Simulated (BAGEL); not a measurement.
# C4H3Cl (SMILES ClC=C1C=C1): HF/STO-3G (density fitting with qzvpp-jkfit)

Aim: the vertical singlet–triplet gap of C4H3Cl at HF/STO-3G (density fitting with qzvpp-jkfit), from 2 runs. 

Program for the calculation: BAGEL 1.2.2.

1 further run of the same task is left out (it didn't finish). Runs told in other sessions of the task aren't counted.

## Step 1: The molecule

The species is C4H3Cl (8 atoms), meant as a singlet with charge 0. As SMILES, `ClC=C1C=C1`. Geometry: relaxed at PBE0-D4/def2-TZVP.

Bond lengths: Cl1–C2 1.734 Å, C2–C3 1.318 Å, C3–C4 1.430 Å, C3–C5 1.430 Å, C4–C5 1.312 Å, C2–H6 1.079 Å, C4–H7 1.078 Å, C5–H8 1.077 Å. Some angles: Cl1–C2–C3 121.4°, C2–C3–C4 152.9°, C2–C3–C5 152.5°, C4–C3–C5 54.6°, C3–C4–C5 62.7°, C3–C5–C4 62.7°, Cl1–C2–H6 114.7°, C3–C2–H6 123.9°, C3–C4–H7 148.5°, C5–C4–H7 148.8°.

## Step 2: The energy at HF/STO-3G (density fitting with qzvpp-jkfit)

job.json

```json
{ "bagel": [

{
  "title": "molecule",
  "basis": "sto-3g",
  "df_basis": "qzvpp-jkfit",
  "angstrom": "true",
  "geometry": [
    { "atom": "Cl", "xyz": [      -1.793600,       0.903600,       1.792300 ] },
    { "atom": "C", "xyz": [      -0.542400,       1.134500,       0.613700 ] },
    { "atom": "C", "xyz": [       0.017200,       0.112300,      -0.003000 ] },
    { "atom": "C", "xyz": [       0.939400,      -0.465900,      -0.931000 ] },
    { "atom": "C", "xyz": [       0.168100,      -1.286300,      -0.258600 ] },
    { "atom": "H", "xyz": [      -0.273000,       2.164500,       0.438000 ] },
    { "atom": "H", "xyz": [       1.717000,      -0.324100,      -1.663300 ] },
    { "atom": "H", "xyz": [      -0.140400,      -2.295700,      -0.043900 ] }
  ]
},

{
  "title": "hf"
},

{
  "title": "print",
  "file": "orbitals.molden",
  "orbitals": "true"
}

]}
```

Started as:

```bash
$ BAGEL_NUM_THREADS=1 BAGEL job.json > job.out
```

Output:

```text
* using 1 threads per process

  ===============================================================
  ===============================================================

  *** Geometry ***

  { "atom" : "Cl", "xyz" : [     -3.389413,      1.707557,      3.386956 ] },
  { "atom" : "C", "xyz" : [     -1.024987,      2.143894,      1.159725 ] },
  { "atom" : "C", "xyz" : [      0.032503,      0.212216,     -0.005669 ] },
  { "atom" : "C", "xyz" : [      1.775209,     -0.880423,     -1.759335 ] },
  { "atom" : "C", "xyz" : [      0.317663,     -2.430755,     -0.488683 ] },
  { "atom" : "H", "xyz" : [     -0.515895,      4.090312,      0.827700 ] },
  { "atom" : "H", "xyz" : [      3.244660,     -0.612460,     -3.143181 ] },
  { "atom" : "H", "xyz" : [     -0.265318,     -4.338244,     -0.082959 ] },

  Number of auxiliary basis functions:      482

  Since a DF basis is specified, we compute 2- and 3-index integrals:
    o Being stored without compression. Storage requirement is 0.004 GB

  Number of basis functions:       32
  Number of electrons      :       44

    * METHOD: MOLECULE                             0.14

  *** RHF ***

  === Nuclear Repulsion ===
   177.0529570084

      * DIIS with orbital gradients will be used.

  === RHF iteration (sto-3g) ===
      0       -605.71755345          0.00907744           0.02
      1       -605.76432686          0.00217671           0.02
      2       -605.76704422          0.00061055           0.02
      3       -605.76717473          0.00021301           0.02
      4       -605.76718905          0.00003290           0.02
      5       -605.76718972          0.00001007           0.02
      6       -605.76718979          0.00000321           0.02
      7       -605.76718979          0.00000128           0.02
      8       -605.76718980          0.00000039           0.02
      9       -605.76718980          0.00000015           0.02
     10       -605.76718980          0.00000006           0.02
     11       -605.76718980          0.00000002           0.02
     12       -605.76718980          0.00000001           0.02
    * SCF iteration converged.

    * Permanent dipole moment:
           (   -1.033993,     0.694386,     1.044358) a.u.

    * METHOD: HF                                   0.27

    * METHOD: PRINT                                0.00

  ===============================================================
```

It took 0.6 s on 1 thread of AMD EPYC 9B14 (Zen 4), shared host.

## Step 3: The triplet

calc.json

```json
{ "bagel" : [

{
  "title" : "molecule",
  "basis" : "sto-3g",
  "df_basis" : "qzvpp-jkfit",
  "angstrom" : "true",
  "geometry" : [
    { "atom" : "Cl", "xyz" : [      -1.793600,       0.903600,       1.792300 ] },
    { "atom" : "C", "xyz" : [      -0.542400,       1.134500,       0.613700 ] },
    { "atom" : "C", "xyz" : [       0.017200,       0.112300,      -0.003000 ] },
    { "atom" : "C", "xyz" : [       0.939400,      -0.465900,      -0.931000 ] },
    { "atom" : "C", "xyz" : [       0.168100,      -1.286300,      -0.258600 ] },
    { "atom" : "H", "xyz" : [      -0.273000,       2.164500,       0.438000 ] },
    { "atom" : "H", "xyz" : [       1.717000,      -0.324100,      -1.663300 ] },
    { "atom" : "H", "xyz" : [      -0.140400,      -2.295700,      -0.043900 ] }
  ]
},

{
  "title" : "uhf",
  "nopen" : 2
},

{
  "title" : "print",
  "file" : "orbitals.molden",
  "orbitals" : "true"
}

]}
```

Started as:

```bash
$ BAGEL_NUM_THREADS=1 BAGEL calc.json > calc.out
```

Output:

```text
* using 1 threads per process

  ===============================================================
  ===============================================================

  *** Geometry ***

  { "atom" : "Cl", "xyz" : [     -3.389413,      1.707557,      3.386956 ] },
  { "atom" : "C", "xyz" : [     -1.024987,      2.143894,      1.159725 ] },
  { "atom" : "C", "xyz" : [      0.032503,      0.212216,     -0.005669 ] },
  { "atom" : "C", "xyz" : [      1.775209,     -0.880423,     -1.759335 ] },
  { "atom" : "C", "xyz" : [      0.317663,     -2.430755,     -0.488683 ] },
  { "atom" : "H", "xyz" : [     -0.515895,      4.090312,      0.827700 ] },
  { "atom" : "H", "xyz" : [      3.244660,     -0.612460,     -3.143181 ] },
  { "atom" : "H", "xyz" : [     -0.265318,     -4.338244,     -0.082959 ] },

  Number of auxiliary basis functions:      482

  Since a DF basis is specified, we compute 2- and 3-index integrals:
    o Being stored without compression. Storage requirement is 0.004 GB

  Number of basis functions:       32
  Number of electrons      :       44

    * METHOD: MOLECULE                             0.13

  *** Open-shell HF ***

  === Nuclear Repulsion ===
   177.0529570084

      * DIIS with orbital gradients will be used.

  === UHF iteration (sto-3g) ===
      0       -605.52213569          0.03267401           0.03
      1       -605.62613907          0.01675396           0.03
      2       -605.65566458          0.00797202           0.03
      3       -605.66506209          0.00169700           0.03
      4       -605.67034999          0.00116127           0.03
      5       -605.67283529          0.00062246           0.03
      6       -605.67348801          0.00014083           0.03
      7       -605.67351235          0.00003168           0.03
      8       -605.67351889          0.00001448           0.03
      9       -605.67352144          0.00000472           0.03
     10       -605.67352223          0.00000131           0.03
     11       -605.67352230          0.00000062           0.03
     12       -605.67352231          0.00000040           0.03
     13       -605.67352232          0.00000015           0.03
     14       -605.67352232          0.00000005           0.03
     15       -605.67352232          0.00000002           0.03
     16       -605.67352232          0.00000001           0.03
    * SCF iteration converged.

    * S^2 (UHF) is 2.2636

    * Permanent dipole moment:
           (   -0.479571,    -0.162214,     0.445835) a.u.

    * METHOD: UHF                                  0.61

    * METHOD: PRINT                                0.00

  ===============================================================
```

Wall time 0.93 s (1 thread of AMD EPYC 9B14 (Zen 4), shared host).

## Step 4: Results

At HF/STO-3G (density fitting with qzvpp-jkfit):

```
                                        quantity          value
                           singlet: total energy  -605.76719 Eh
                          singlet: dipole moment         4.13 D
                            singlet: HOMO energy       -6.61 eV
                            singlet: LUMO energy        7.19 eV
                          singlet: HOMO–LUMO gap       13.79 eV
                           triplet: total energy  -605.67352 Eh
                          triplet: dipole moment         1.71 D
                                   triplet: ⟨S²⟩          2.264
vertical energy of the triplet above the singlet       2.549 eV
```

What this shows: At this shape the triplet lies 2.55 eV (59 kcal/mol) above the singlet. In a minimal basis such a difference can be off by several eV, whatever the method. ⟨S²⟩ (triplet) is 2.26 where a pure triplet has 2.00: the reference is spin-contaminated.
